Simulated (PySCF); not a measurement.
Bonds broken one at a time in the series B Cl-CH3. Gas-phase values, no solvent. Strings in code marks are SMILES.

These are ωB97X-D3(BJ)/def2-TZVP run with PySCF values and carry that method's errors. 

| species | dipole moment (D) |
|---|---|
| whole molecule (`ClB(Cl)Cl`) | 0.00 |
| radical fragment (`Cl[B]Cl`) | 0.28 |
| radical fragment (`[Cl]`) | 0.00 |
| whole molecule (`CB(Cl)Cl`) | 1.45 |
| radical fragment (`[CH3]`) | 0.00 |
| radical fragment (`C[B]Cl`) | 1.40 |
| whole molecule (`CB(Cl)C`) | 1.61 |
